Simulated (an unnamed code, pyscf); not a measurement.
H₂B–OH + H atom (H•) → BH₂• + water (H₂O), a substitution at O on the doublet surface: B–O broken, H–O formed. Structures and frequencies: ωB97X-D3(BJ)/def2-SVP in PySCF. Wave-function energies: unnamed code, frozen core, RHF or UHF references. In kcal/mol, from the separated reactants.

```
level                   barrier  reaction energy
----------------------  -------  ---------------
ωB97X-D3(BJ)/def2-TZVP    32.03           +35.61
ωB97M-D3(BJ)/def2-TZVP    29.24           +36.24
CCSD(T)/cc-pV(D+d)Z       34.42           +36.57
CCSDT(Q)/cc-pV(D+d)Z      34.15           +36.61
CCSD(T)/cc-pV(T+d)Z       31.28           +33.70
CCSD(T)/cc-pV(Q+d)Z       30.66           +32.76
```

In cc-pV(D+d)Z, going from CCSD(T) to CCSDT(Q) shifts the barrier by -0.27 and the reaction energy by +0.04 kcal/mol. With HF in the quadruple-zeta basis and the correlation energy extrapolated as X⁻³ from X = 3, 4, CCSD(T) gives 31.08 and +32.59; adding the double-zeta shift gives ΔE‡ = 30.81 and ΔE = +32.63 kcal/mol, without core correlation, relativity or geometry relaxation at these levels. On the product side the descent ends in an adduct with a B–O contact, 17.55 kcal/mol under the separated species and 13.98 kcal/mol under the saddle at ωB97X-D3(BJ)/def2-TZVP. At ωB97X-D3(BJ)/def2-TZVP, ωB97M-D3(BJ) the saddle lies under the separated products, which points to a path from their complex (located at ωB97X-D3(BJ) alone), and parting the products costs more than the saddle. What is counted as broken (B–O) persists as a longer contact in the product adduct; parting that adduct is a step of its own. The same reactants have a lower exit, to [HB–OH]• + H₂ (barrier +11.64 kcal/mol at ωB97M-D3(BJ)/def2-TZVP, against +29.24 kcal/mol here). One saddle was located; it need not be the lowest between these sides. The angle at the attacked O is 125°. An open-shell T1 diagnostic exceeds 0.045.
